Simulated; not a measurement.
# CH3BS: molecular dynamics, part 2 of 2

Purpose: to follow the molecule's vibrations and see whether its bonds hold. The start is relaxed first. Runs: 166 steps of 0.25 fs under a Nosé-Hoover thermostat at 500 K; 166 steps of 0.5 fs under a Langevin thermostat at 500 K; 166 steps of 0.5 fs under a Langevin thermostat at 1000 K. SMILES of the start: BC=S.

RKS PBE/def2-SVP. The steps go on from the part before.

### Step 10. Snapshots as a file

Extended XYZ, with forces in eV/Å:

```xyz
6
time_fs=10.5 T=511 dE=0.2275
B    -0.566   -0.240   -0.371    0.853   -0.679   -0.366
C     0.676    0.487    0.132    0.595   -1.499    0.459
S     0.694   -0.660    1.348   -0.248    0.686    0.055
H    -0.526   -1.309   -0.975   -0.003    0.502   -0.257
H    -1.546    0.391   -0.273   -1.317    0.374    0.351
H     1.432    1.268    0.088    0.120    0.618   -0.242
6
time_fs=21.0 T=419 dE=0.4489
B    -0.564   -0.253   -0.407    0.538    0.957   -0.047
C     0.805    0.475    0.114   -1.896   -2.325   -1.064
S     0.681   -0.667    1.291   -0.257    0.004    0.465
H    -0.900   -1.254   -1.118    1.059    0.800    0.442
H    -1.508    0.530   -0.264    0.005   -0.243    0.427
H     1.558    1.246    0.088    0.550    0.808   -0.222
6
time_fs=31.0 T=470 dE=0.2367
B    -0.505   -0.255   -0.356    0.492    1.417    0.260
C     0.863    0.479    0.117   -2.237   -1.647   -0.381
S     0.663   -0.691    1.250    0.604   -0.219    0.437
H    -0.487   -1.049   -1.302   -0.079    0.228    0.392
H    -1.492    0.379    0.098    0.296   -0.573   -0.643
H     1.604    1.250    0.049    0.924    0.794   -0.064
6
time_fs=41.5 T=224 dE=0.3666
B    -0.430   -0.222   -0.361   -0.699   -0.864   -0.936
C     0.827    0.505    0.072   -1.869   -2.358    1.699
S     0.652   -0.734    1.227    1.358    1.003   -0.150
H    -0.281   -1.093   -1.213   -0.266    0.260   -0.184
H    -1.541    0.094    0.020   -0.113    0.375   -0.401
H     1.417    1.367    0.149    1.590    1.584   -0.028
6
time_fs=52.0 T=297 dE=0.3046
B    -0.441   -0.223   -0.434    0.694   -0.448   -0.619
C     0.817    0.535    0.112   -2.905   -3.273    0.809
S     0.672   -0.743    1.214    0.754    0.975   -0.370
H    -0.265   -1.090   -1.292   -0.058    0.331   -0.009
H    -1.579    0.091   -0.178   -0.147    0.374    0.028
H     1.307    1.437    0.280    1.662    2.042    0.162
6
time_fs=62.0 T=433 dE=0.1591
B    -0.460   -0.210   -0.555    1.508    1.113    0.874
C     0.762    0.548    0.136   -2.458   -2.279   -0.547
S     0.681   -0.718    1.184    0.175   -0.075    0.017
H    -0.292   -0.878   -1.510    0.292   -0.670   -0.678
H    -1.547    0.144   -0.262   -0.860    0.280    0.264
H     1.378    1.397    0.193    1.344    1.631    0.071
6
time_fs=72.5 T=340 dE=0.2318
B    -0.408   -0.153   -0.645   -3.572   -0.492   -0.716
C     0.646    0.522    0.072    1.725    1.481    0.281
S     0.665   -0.692    1.140   -0.004   -1.096    0.979
H    -0.256   -0.871   -1.602    0.112   -0.161   -0.190
H    -1.623    0.247   -0.369    1.261   -0.517   -0.378
H     1.298    1.383    0.077    0.479    0.785    0.025
6
time_fs=83.0 T=452 dE=0.1522
B    -0.535   -0.123   -0.722   -0.078    0.165    1.175
C     0.682    0.559   -0.004   -0.980   -0.390    0.328
S     0.637   -0.680    1.107    0.277    0.601   -0.528
H    -0.199   -0.915   -1.586   -0.449    0.075   -0.176
H    -1.717    0.145   -0.291    1.129   -0.189   -0.827
H     1.307    1.478    0.010    0.100   -0.262    0.028
```

On run 2: Against a set 500 K the second half averages 396 K with a spread of 118 K. No bond forms or breaks.

### Step 11. Run 3

166 steps of 0.5 fs under a Langevin thermostat at 1000 K, from the relaxed start.

input.yaml

```yaml
crystal:
  periodic: [false, false, false]
  atoms:
    - { symbol: B, position_ang: [-0.562039, -0.255406, -0.376066] }
    - { symbol: C, position_ang: [0.649961, 0.484369, 0.196596] }
    - { symbol: S, position_ang: [0.709937, -0.665571, 1.374454] }
    - { symbol: H, position_ang: [-0.4017, -1.072493, -1.266038] }
    - { symbol: H, position_ang: [-1.68507, 0.096575, -0.059331] }
    - { symbol: H, position_ang: [1.331011, 1.348426, 0.084185] }
basis:
  gaussian: { orbitals: def2-SVP }
hamiltonian:
  xc: pbe
md:
  timestep: 0.5
  n_steps: 166
  ensemble: nvt_langevin
  temperature: 1000.0
  initial_velocities: maxwell_boltzmann
  seed: 722450
  friction: 0.05
scf:
  lower_state_search: "off"
```

Command:

```sh
$ dft run input.yaml --threads 1 --pin off --max-ram 2048MiB --backend cpu --events-out ev --progress --plain --runs-dir out
```

The program printed, shortened:

```text
Warning: RAYON_NUM_THREADS=1 ignored (pool sized by the plan → 1); use --threads N
[...]
Functional definition: PBE
[...]
691 factors; their error is unknown
[...]
mean field -12584.07621130 eV, -462.4562709722 hartree, gradient 2.7e-6 eV, S^2 0.000000; 0 other end points of the search recorded, 0 dependent functions left out
[...]
reference -12584.07623812 eV, -462.4562719575 hartree; 15, 15 occupied and 46, 46 virtual orbitals, 691 factors
md step     0: t =     0.00 fs  T =   833.3 K  F+E_penalty+E_count = -12584.07621130 eV  E_kin = 0.646300 eV  (16 SCF iters)
[...]
md step    20: t =    10.00 fs  T =   662.4 K  F+E_penalty+E_count = -12583.44071647 eV  E_kin = 0.513714 eV  (22 SCF iters)
[...]
md step    40: t =    20.00 fs  T =  1599.3 K  F+E_penalty+E_count = -12583.78927838 eV  E_kin = 1.240338 eV  (20 SCF iters)
[...]
md step    60: t =    30.00 fs  T =  1021.5 K  F+E_penalty+E_count = -12583.65510131 eV  E_kin = 0.792260 eV  (21 SCF iters)
[...]
md step    80: t =    40.00 fs  T =   416.6 K  F+E_penalty+E_count = -12583.20979727 eV  E_kin = 0.323077 eV  (22 SCF iters)
md step    81: t =    40.50 fs  T =   488.5 K  F+E_penalty+E_count = -12583.22817374 eV  E_kin = 0.378890 eV  (22 SCF iters)
md step    82: t =    41.00 fs  T =   594.4 K  F+E_penalty+E_count = -12583.26635117 eV  E_kin = 0.460988 eV  (22 SCF iters)
```

### Step 12. More of the same log: dynamics from the start

Output, continued, shortened:

```text
md step    83: t =    41.50 fs  T =   637.9 K  F+E_penalty+E_count = -12583.31678750 eV  E_kin = 0.494726 eV  (22 SCF iters)
[...]
md step   104: t =    52.00 fs  T =  1115.5 K  F+E_penalty+E_count = -12583.75020505 eV  E_kin = 0.865146 eV  (20 SCF iters)
[...]
md step   125: t =    62.50 fs  T =  1185.7 K  F+E_penalty+E_count = -12583.54413619 eV  E_kin = 0.919560 eV  (21 SCF iters)
[...]
md step   146: t =    73.00 fs  T =  1221.9 K  F+E_penalty+E_count = -12583.59763832 eV  E_kin = 0.947633 eV  (21 SCF iters)
[...]
md step   165: t =    82.50 fs  T =  1144.6 K  F+E_penalty+E_count = -12583.62238576 eV  E_kin = 0.887684 eV  (20 SCF iters)
[...]
md step   166: t =    83.00 fs  T =  1228.6 K  F+E_penalty+E_count = -12583.65211021 eV  E_kin = 0.952820 eV  (20 SCF iters)
Total energy: -12583.65213698 eV, -462.4406865281 hartree
Atom 0 at    -0.027169    -0.447006    -0.211275 Å, force    -0.227334     2.112590     1.134800 eV/Å
Atom 1 at     0.669820     0.723426     0.531565 Å, force    -0.380687     1.658619    -1.451189 eV/Å
Atom 2 at     0.496068    -0.329198     1.739499 Å, force     0.366180    -0.645902     1.475679 eV/Å
Atom 3 at     0.678063    -0.938036    -0.926227 Å, force     1.686644    -1.885406    -1.634294 eV/Å
Atom 4 at    -1.170264    -0.354560    -0.428225 Å, force    -1.278718    -0.056484    -0.127556 eV/Å
Atom 5 at     1.049700     1.796160     0.392605 Å, force    -0.166084    -1.183417     0.602561 eV/Å
Dipole moment:     0.190708     0.319628     0.220984 e Å
Checks for a lower state left out: stability, starts, cluster_reference, orbital_swaps, neighbouring_geometries, increment
```

Run time: 76 s. Hardware: 1 thread of Intel Xeon 6975P-C (Granite Rapids), shared host; peak memory 0.096 GiB.

### Step 13. What the atoms did

The trajectory, every 7 steps (energies from step 0):

| time (fs) | T (K) | potential energy change (meV/atom) |
| --- | --- | --- |
| 0.0 | 833 | 0.0 |
| 3.5 | 441 | 25.2 |
| 7.0 | 654 | 78.2 |
| 10.5 | 597 | 109.0 |
| 14.0 | 700 | 74.7 |
| 17.5 | 1187 | 81.9 |
| 21.0 | 1381 | 40.4 |
| 24.5 | 1018 | 62.7 |
| 28.0 | 1070 | 66.8 |
| 31.5 | 1198 | 60.5 |
| 35.0 | 917 | 67.0 |
| 38.5 | 480 | 136.0 |
| 42.0 | 730 | 116.4 |
| 45.5 | 1035 | 72.0 |
| 49.0 | 1322 | 38.4 |
| 52.5 | 1244 | 50.0 |
| 56.0 | 1088 | 82.8 |
| 59.5 | 908 | 95.0 |
| 63.0 | 1351 | 83.3 |
| 66.5 | 891 | 66.5 |
| 70.0 | 1104 | 62.8 |
| 73.5 | 1111 | 85.9 |
| 77.0 | 1190 | 68.9 |
| 80.5 | 1249 | 60.3 |
| 83.0 | 1229 | 70.7 |

time (fs), T (K) and a bar:
```
      0.0        833 ###########
      3.5        441 
      7.0        654 ######
     11.0        562 ###
     14.5        895 ############
     18.0       1323 ########################
     21.5       1240 ######################
     25.5        907 #############
     29.0        835 ###########
     32.5       1302 #######################
     36.0       1108 ##################
     39.5        473 #
     43.5       1177 ####################
     47.0       1141 ###################
     50.5        974 ###############
     54.0       1541 ##############################
     57.5       1037 ################
     61.5        985 ###############
     65.0       1129 ###################
     68.5       1141 ###################
     72.0       1245 ######################
     76.0        879 ############
     79.5       1144 ###################
     83.0       1229 #####################
```

### Step 14. Frames from the trajectory

Extended XYZ, with forces in eV/Å:

```xyz
6
time_fs=10.5 T=597 dE=0.6542
B    -0.549   -0.359   -0.454    1.519    3.069    2.245
C     0.710    0.568    0.293   -2.609   -0.448   -2.215
S     0.730   -0.661    1.369    0.031    0.235    0.041
H    -0.140   -1.024   -1.292    0.471   -1.326   -1.240
H    -1.719    0.032   -0.338    0.491   -0.367    0.322
H     1.155    1.601    0.079    0.097   -1.163    0.847
6
time_fs=21.0 T=1381 dE=0.2426
B    -0.436   -0.210   -0.495    0.599   -1.329   -0.994
C     0.600    0.598    0.277    0.667    1.613   -0.630
S     0.784   -0.554    1.387   -0.221   -1.083    1.324
H    -0.004   -1.208   -1.163   -0.384    1.062    0.269
H    -1.620    0.025   -0.594   -0.168    0.116    0.429
H     1.141    1.582    0.376   -0.493   -0.379   -0.398
6
time_fs=31.0 T=968 dE=0.3840
B    -0.382   -0.139   -0.570   -1.838   -2.425   -2.074
C     0.461    0.630    0.323    2.117    1.487    0.422
S     0.759   -0.480    1.489   -0.267   -0.148    0.531
H    -0.136   -1.194   -1.273    0.028    1.337    0.659
H    -1.546    0.265   -0.642   -0.021   -0.226    0.154
H     0.787    1.691    0.303   -0.019   -0.026    0.309
6
time_fs=41.5 T=638 dE=0.7594
B    -0.376   -0.225   -0.651    0.081    3.732    1.292
C     0.407    0.733    0.388    0.182   -0.165   -0.897
S     0.715   -0.425    1.540   -0.528    0.144   -0.320
H    -0.060   -0.907   -1.569    0.481   -0.675   -0.014
H    -1.449    0.457   -0.724   -0.015   -1.247    0.271
H     0.539    1.892    0.555   -0.201   -1.790   -0.332
6
time_fs=52.0 T=1116 dE=0.3260
B    -0.406   -0.133   -0.594   -0.588   -0.157    0.497
C     0.450    0.683    0.389   -0.081    3.008    0.526
S     0.660   -0.370    1.606   -0.011   -1.010    0.261
H     0.168   -0.823   -1.359    0.577   -0.519   -0.675
H    -1.647   -0.275   -0.640    0.619    0.489    0.332
H     0.779    1.810    0.595   -0.516   -1.810   -0.941
6
time_fs=62.0 T=1138 dE=0.5612
B    -0.393   -0.262   -0.464    1.522   -0.653   -0.364
C     0.479    0.751    0.396   -1.073   -1.411    0.625
S     0.622   -0.338    1.674   -0.374    0.514   -0.917
H     0.541   -0.834   -1.162   -1.085    0.364    0.320
H    -1.582   -0.728   -0.697    1.274    1.099    0.713
H     1.079    1.683    0.402   -0.264    0.088   -0.378
6
time_fs=72.5 T=1133 dE=0.4426
B    -0.134   -0.357   -0.274   -1.857   -2.062   -2.197
C     0.516    0.759    0.365    1.743    0.035    2.345
S     0.570   -0.340    1.704   -0.114    1.280   -1.104
H     0.655   -0.891   -1.110   -0.496    0.066    0.416
H    -1.377   -0.576   -0.481    1.091    0.249    0.353
H     1.244    1.575    0.221   -0.367    0.431    0.187
6
time_fs=83.0 T=1229 dE=0.4241
B    -0.027   -0.447   -0.211   -0.227    2.113    1.135
C     0.670    0.723    0.532   -0.381    1.659   -1.451
S     0.496   -0.329    1.740    0.366   -0.646    1.476
H     0.678   -0.938   -0.926    1.687   -1.885   -1.634
H    -1.170   -0.355   -0.428   -1.279   -0.057   -0.128
H     1.050    1.796    0.393   -0.166   -1.183    0.603
```

On run 3: Against a set 1000 K the second half averages 1115 K with a spread of 165 K. The bonds all hold.

### Step 15. Results

The summary covers parts 1 to 2.

| quantity | value |
| --- | --- |
| relaxation of the start | 15 moves, 2.360 eV lower |
| run 1: length | 166 steps of 0.25 fs |
| run 1: temperature, first and last step | 500 and 263 K |
| run 1: temperature, second half | mean 285 K, from 132 to 413 K |
| run 1: potential energy, second half | +23 meV/atom from this run's first step |
| run 1: largest change of the conserved energy | 0.03 meV/atom |
| run 1: bonds formed or broken | 0 |
| run 2: length | 166 steps of 0.5 fs |
| run 2: temperature, first and last step | 417 and 452 K |
| run 2: temperature, second half | mean 396 K, from 157 to 693 K |
| run 2: potential energy, second half | +35 meV/atom from this run's first step |
| run 2: bonds formed or broken | 0 |
| run 3: length | 166 steps of 0.5 fs |
| run 3: temperature, first and last step | 833 and 1229 K |
| run 3: temperature, second half | mean 1115 K, from 638 to 1541 K |
| run 3: potential energy, second half | +72 meV/atom from this run's first step |
| run 3: bonds formed or broken | 0 |

**Reading.** Mean temperatures of the second halves: 285 K, 396 K, 1115 K. No bond formed or broke in any run. A run of 83 fs with 6 atoms shows the motion but fixes no equilibrium value. The nuclei move classically, without zero-point motion, which matters most for hydrogen.
